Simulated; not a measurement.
1T (CdI2-type) PdTe₂ was calculated with PBE-D4 (PAW).

Settings: plane-wave cutoff 500 eV, scalar-relativistic PAW data made under PBE.

Computed at the level's own relaxed cell.

Q: Predict the equilibrium volume per atom, equilibrium lattice constant a and c axis length.

A: 
equilibrium volume per atom: 23.98 Å³/atom
equilibrium lattice constant a: 4.052 Å
c axis length: 5.059 Å

Spin–orbit coupling is not included.

The computed numbers hold no vibrational or temperature effects.

Cost on a shared machine: around 2.8 core-minutes (rough).

The program is an electronic-structure code.
